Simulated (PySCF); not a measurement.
Geometries of 4 isomers of C4H7O (doublet state), from PySCF, PBE0-D3(BJ)/def2-SVP geometry optimisation, gas phase. One conformer each, no zero-point energy, no frequencies.

Question: Which isomer lies lowest at this level?
A.
```xyz
12
angstrom
C      1.847    1.026   -0.268
C      1.240   -0.013    0.269
C      0.079   -0.751   -0.349
C     -1.240   -0.299    0.279
O     -1.496    1.054    0.051
H      1.810    1.578   -1.208
H      1.541   -0.339    1.277
H      0.206   -1.837   -0.207
H      0.038   -0.554   -1.432
H     -2.072   -0.866   -0.169
H     -1.233   -0.544    1.362
H     -0.718    1.544    0.344
```
B.
```xyz
12
angstrom
C     -2.203   -0.446    0.003
C     -0.832    0.070   -0.181
O      0.068   -0.727    0.547
C      1.368   -0.402    0.493
C      1.943    0.606   -0.175
H     -3.037    0.020   -0.524
H     -2.383   -1.280    0.683
H     -0.751    1.129    0.154
H     -0.545    0.080   -1.255
H      1.957   -1.099    1.098
H      1.392    1.320   -0.787
H      3.025    0.727   -0.108
```
C.
```xyz
12
angstrom
C      2.493    0.637    0.079
C      1.428   -0.166    0.065
O      0.165    0.309    0.094
C     -0.874   -0.566    0.104
C     -2.212    0.048   -0.017
H      2.377    1.721    0.120
H      3.494    0.208    0.049
H      1.514   -1.259    0.030
H     -0.658   -1.578   -0.259
H     -2.337    0.862    0.715
H     -2.994   -0.703    0.164
H     -2.393    0.486   -1.020
```
D.
```xyz
12
angstrom
C      1.795    0.247    0.453
O      0.622    0.751   -0.115
C     -0.285   -0.234   -0.461
C     -1.246   -0.718    0.538
C     -1.740    0.166   -0.526
H      2.338   -0.421   -0.244
H      2.443    1.101    0.693
H      1.596   -0.321    1.382
H      0.076   -0.933   -1.234
H     -1.269   -0.596    1.622
H     -2.332   -0.245   -1.353
H     -1.994    1.201   -0.263
```

Answer: C. That is `C=CO[CH]C` [radical], 7.0 kcal/mol below the next.

```json
{"SMILES": "C=CO[CH]C", "atoms numbered as above": "[CH2:1]=[CH:2][O:3][CH:4][CH3:5]", "E (Eh)": "-231.33425", "relative (kcal/mol)": "0.0", "relative (kJ/mol)": "0.0", "dipole (D)": "1.12", "⟨S²⟩": "0.755"}
{"SMILES": "[CH2]COC=C", "atoms numbered as above": "[CH2:1][CH2:2][O:3][CH:4]=[CH2:5]", "E (Eh)": "-231.32307", "relative (kcal/mol)": "7.0", "relative (kJ/mol)": "29.3", "dipole (D)": "0.88", "⟨S²⟩": "0.755"}
{"SMILES": "[H]/[C]=C\\CCO", "atoms numbered as above": "[H]/[C:1]=[CH:2]\\[CH2:3][CH2:4][OH:5]", "E (Eh)": "-231.31074", "relative (kcal/mol)": "14.8", "relative (kJ/mol)": "61.7", "dipole (D)": "1.28", "⟨S²⟩": "0.766"}
{"SMILES": "CO[C@H]1[CH]C1", "atoms numbered as above": "[CH3:1][O:2][C@H:3]1[CH:4][CH2:5]1", "E (Eh)": "-231.30027", "relative (kcal/mol)": "21.3", "relative (kJ/mol)": "89.2", "dipole (D)": "0.75", "⟨S²⟩": "0.754"}
```

As drawn, the highest has a three-membered ring, which the lowest lacks.

Timing: 4 timed runs behind this (PBE0-D3(BJ)/def2-SVP geometry optimisation; inputs of 12 atoms) took 29 s to 1.9 min of wall time each, on one thread (processor not recorded).
